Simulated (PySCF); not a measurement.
## Multinuclear NMR of 1-Fluoropropane

Molfile (atoms numbered from 1):
```
C3H7F
     RDKit          3D

 11 10  0  0  0  0  0  0  0  0999 V2000
   -1.1421    0.0238    0.6150 C   0  0  0  0  0  0  0  0  0  0  0  0
   -0.0635   -0.5220   -0.3063 C   0  0  0  0  0  0  0  0  0  0  0  0
    1.1406    0.3837   -0.3428 C   0  0  0  0  0  0  0  0  0  0  0  0
    2.1042   -0.1246   -1.1962 F   0  0  0  0  0  0  0  0  0  0  0  0
   -0.7743    0.1321    1.6390 H   0  0  0  0  0  0  0  0  0  0  0  0
   -2.0065   -0.6412    0.6434 H   0  0  0  0  0  0  0  0  0  0  0  0
   -1.4904    1.0053    0.2825 H   0  0  0  0  0  0  0  0  0  0  0  0
    0.2537   -1.5154    0.0245 H   0  0  0  0  0  0  0  0  0  0  0  0
   -0.4507   -0.6319   -1.3234 H   0  0  0  0  0  0  0  0  0  0  0  0
    1.5937    0.4806    0.6498 H   0  0  0  0  0  0  0  0  0  0  0  0
    0.8732    1.3831   -0.7031 H   0  0  0  0  0  0  0  0  0  0  0  0
  1  2  1  0
  2  3  1  0
  3  4  1  0
  1  5  1  0
  1  6  1  0
  1  7  1  0
  2  8  1  0
  2  9  1  0
  3 10  1  0
  3 11  1  0
M  END
```

[PySCF: geometry from PBE0-D3(BJ)/def2-TZVP; shieldings: GIAO B97-2/pcSseg-2; no solvent; rapidly exchanging positions averaged; a single conformation; non-relativistic Hamiltonian]

Task: Predict the 19F NMR data.

Result: 
```tsv
atoms	environment	σ (ppm)	δ (ppm)
F4	fluorine on an sp3 carbon	407.0	-213.4
```

Shieldings were converted by a linear fit to measured shifts: 19F (scatter 4.2 ppm rms, 5.7 ppm with the 8 outliers that the fit left out vs CFCl3, solution or neat liquid, with a term for F on sp3 carbon). A few per cent of atoms miss by over 2 rms, more outside the fitted compound classes.

On a 500 MHz spectrometer 19F resonates near 470.5 MHz, so 1 ppm is 470.5 Hz.

The B97-2/pcSseg-2 NMR shielding run behind this (11 atoms in its input) took 12 s of wall time on one thread of Intel Xeon 6975P-C, with a peak memory of 1.1 GiB. The host was shared with other jobs, which can slow a run.
